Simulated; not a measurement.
Isolated molecules relaxed with PBE0-D4/def2-TZVP; ΔE leaves out vibrations. CCSD(T)/CBS adds triple-zeta CCSD(T) − MP2 to the extrapolated MP2 energy (def2 sets, frozen cores). Functionals use def2-TZVPP. B3LYP here is the variant with VWN-RPA as its local correlation; programs differ in this. One conformer a species, not always the lowest.

Consider the isomerisation: `C#CCNC#C` → `c1ccncc1`.

| level | ΔE (kcal/mol) | difference from CCSD(T)/CBS |
| --- | --- | --- |
| PBE-D4 | -97.6 | -6.4 |
| r2SCAN-D4 | -99.1 | -7.9 |
| PBE0-D4 | -99.9 | -8.7 |
| B3LYP-D4 | -94.5 | -3.3 |
| PBE | -96.4 | -5.2 |
| r2SCAN | -98.9 | -7.7 |
| PBE0 | -98.9 | -7.7 |
| HF/def2-TZVPP | -89.4 | 1.8 |
| MP2/def2-TZVPP | -94.2 | -3.0 |
| SCS-MP2/def2-TZVPP | -89.5 | 1.7 |
| CCSD/def2-TZVPP | -89.9 | 1.3 |
| MP2/def2-QZVPP | -93.9 | -2.7 |
| SCS-MP2/def2-QZVPP | -89.1 | 2.1 |
| HF/CBS(def2) | -89.4 | 1.8 |
| MP2/CBS(def2) | -93.6 | -2.4 |
| CCSD/CBS(def2) | -89.3 | 1.9 |
| CCSD(T)/CBS | -91.2 | 0 |

Largest T1 diagnostic among the species: 0.013.

The D4 term adds −2.0 kcal/mol with B3LYP and −0.9 kcal/mol with PBE0; it sums over pairs of atoms, weighted by their polarisabilities, and B3LYP, whose exchange is more repulsive, gets the larger term. In def2-TZVPP, CCSD(T) changes the Hartree–Fock value by −2.4 kcal/mol (the triples alone add −2.0 kcal/mol) and MP2 changes it by −4.8 kcal/mol.

CCSD(T)/CBS has its own doubt, a few kJ/mol and more with outer-core shells, so smaller differences from it don't rank the levels.

Wall times of runs on species here (11 atoms): PBE-D4/def2-TZVPP single point (2 runs), 2.4 to 4 s each; B3LYP-D4/def2-TZVPP single point (2 runs), 4.4 to 7 s each; MP2/def2-QZVPP single point (2 runs), 23 to 44 s each; PBE0-D4/def2-TZVP vibrational analysis, 4.3 min. They ran on 4 threads of Arm Neoverse N1 or Arm Neoverse V1. The hosts were shared, and the program was a development build.
